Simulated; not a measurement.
in.yaml

```yaml
crystal:
  periodic: [false, false, false]
  atoms:
    - {symbol: C, position_ang: [0.000000, 0.000000, 0.000000]}
    - {symbol: H, position_ang: [1.233076, 0.015676, -0.000263]}
    - {symbol: H, position_ang: [-0.630114, 1.060032, -0.003161]}
    - {symbol: H, position_ang: [-0.602961, -1.075708, 0.003424]}
basis:
  gaussian: {orbitals: cc-pVDZ}
total_charge: 1
magnetization: {spin_polarized: true, initial_magnetization: 0}
correlation: {method: bccd_t, electrons: valence}
scf: {lower_state_search: off}
```

```sh
$ dft run in.yaml --threads 1 --pin off --events-out ev --progress --plain --max-ram 2393MiB
```

Log:

```
these checks for a lower state are left out or cut short: stability, starts, cluster_reference, orbital_swaps, neighbouring_geometries, increment
265 factors; integrals over basis functions are off by at most 1.8e-3 eV
mean field evaluation 1: about -1066.3649 eV, gradient 7.8e0 eV
mean field evaluation 2: about -1066.3642 eV, gradient 7.8e0 eV
mean field evaluation 4: about -1066.7409 eV, gradient 4.8e-1 eV
mean field evaluation 8: about -1066.7425 eV, gradient 9.4e-6 eV
mean field -1066.74251774 eV, -39.2020644629 hartree, gradient 9.4e-6 eV, S^2 0.000000; 0 other end points of the search recorded, 0 dependent functions left out
1 core orbitals not correlated: weight in the atoms' cores, before any rotation towards them, 1.000 or more for the frozen orbitals, at most 0.000 for the correlated occupied ones
reference -1066.74251774 eV, -39.2020644629 hartree; 3, 3 occupied and 25, 25 virtual orbitals, 265 factors
second order -3.06324921 eV of doubles, -0.00000000 eV of singles
cycle   1  -3.57782864 eV  change   -5.1e-1 eV  update   4.5e-2
cycle   2  -3.75531046 eV  change   -1.8e-1 eV  update   1.6e-2
cycle   3  -3.76369998 eV  change   -8.4e-3 eV  update   2.8e-3
cycle   4  -3.76397153 eV  change   -2.7e-4 eV  update   4.9e-4
cycle   5  -3.76399793 eV  change   -2.6e-5 eV  update   1.8e-4
cycle   6  -3.76401753 eV  change   -2.0e-5 eV  update   5.5e-5
cycle   7  -3.76403018 eV  change   -1.3e-5 eV  update   1.2e-5
cycle   8  -3.76402609 eV  change    4.1e-6 eV  update   3.0e-6
perturbative correction -0.06523210 eV, -0.0023972356 hartree
Total energy: -1070.57177593 eV, -39.3427871060 hartree
Checks for a lower state left out: stability, starts, cluster_reference, orbital_swaps, neighbouring_geometries, increment
```

Ran on 1 thread of Arm Neoverse V1, shared host: 0.45 s wall, 0.15 GiB peak host memory.
